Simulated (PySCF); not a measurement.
Homolysis of single bonds, series SiF3-X. Gas-phase values, no solvent. One relaxed conformer stands for each flexible species; it need not be the lowest. Strings in code marks are SMILES.

The dipole moment from two functionals at the same geometries (r2SCAN-D4/def2-TZVP), both in PySCF: PBE-D3(BJ)/def2-TZVP and r2SCAN-D4/def2-TZVP. 

| species | PBE-D3(BJ)/def2-TZVP (D) | r2SCAN-D4/def2-TZVP (D) |
|---|---|---|
| radical fragment (`F[SiH]F`) | 1.24 | 1.30 |
| whole molecule (`C[Si](F)(F)F`) | 2.31 | 2.35 |
| radical fragment (`[CH3]`) | 0.00 | 0.00 |
| radical fragment (`[Si](Br)(F)F`) | 0.87 | 0.93 |
| radical fragment (`[I]`) | 0.00 | 0.00 |
| whole molecule (`N[Si](F)(F)F`) | 2.79 | 2.83 |
| radical fragment (`[NH2]`) | 1.91 | 1.95 |
| whole molecule (`B[Si](F)(F)F`) | 1.92 | 1.97 |
| radical fragment (`[SeH]`) | 0.55 | 0.61 |
| whole molecule (`F[Si](F)(F)[AlH2]`) | 2.18 | 2.21 |

Over these rows, drawn at random from the members with no instability flagged (it was tested for open shells, ions and some series alone), PBE minus r2SCAN-D4: mean -0.04 D, from -0.06 D to 0.00 D.
